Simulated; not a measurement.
**One elementary step**

Start structure (CH6AlN, closed shell), relaxed at PBE0-D4/def2-TZVP:

```
atom    x (Å)    y (Å)    z (Å)
 Al1  -0.6216   0.0786  -0.3492
  C2   0.2891   0.7958   1.2179
  N3   0.1655  -1.1558  -1.3443
  H4   1.0793  -1.5451  -1.1777
  H5  -2.0685   0.5394  -0.8127
  H6   1.2709   0.3436   1.3797
  H7   0.4322   1.8776   1.1283
  H8  -0.3043   0.6365   2.1241
  H9  -0.2429  -1.5708  -2.1662
```

The step: CH₆AlN ([CH3][AlH][NH2]) → AlNH₂ ([NH][AlH]) + CH₄; bonds formed: C2–H4; bonds broken: Al1–C2, N3–H4. Program: an electronic-structure code. Basis: def2-TZVPP and def2-QZVPP. Cores are frozen in the correlated methods. Extrapolation: Hartree–Fock as exp(−7.88 √X), correlation as X^−2.97. Energies below are by CCSD(T) at an estimated basis limit (MP2 extrapolated from triple and quadruple zeta, plus CCSD(T) − MP2 in triple zeta).

Task: What are the electronic barrier and the energy of the step, from the start structure to the end structure? (Judge from chemistry; the value comes from the calculation.)

Result: The calculation gives: Barrier 3.233 eV; step energy 2.616 eV (uphill); reverse barrier, their difference, 0.617 eV. Barrier and step energy count from the start structure, the reverse barrier from the end structure.

The saddle point: One imaginary mode of 1148i cm⁻¹.
```json
{"pair": "C2–H4", "start (Å)": "3.44", "saddle (Å)": "1.30", "end (Å)": "1.09"}
{"pair": "Al1–C2", "start (Å)": "1.95", "saddle (Å)": "2.17", "end (Å)": "3.15"}
{"pair": "N3–H4", "start (Å)": "1.01", "saddle (Å)": "1.52", "end (Å)": "3.19"}
```

Zero-point energy (harmonic, PBE0-D4): ZPE is 1.846 eV at the start and 1.707 eV at the saddle, so the barrier goes from 3.233 to 3.093 eV.

The T1 diagnostic stays at or below 0.023.

Labels in which every atom is bracketed show which atoms are joined, not bond orders.

For scale, one of the runs: CCSD(T)/def2-TZVPP, 188 basis functions, launched by `dft run in.yaml --threads 2 --pin off --events-out ev --progress --plain --max-ram 4352MiB`. Time: 28 s of wall clock on 2 CPU threads of an Arm Neoverse V2; the host was shared. Peak host memory: 1.9 GiB.
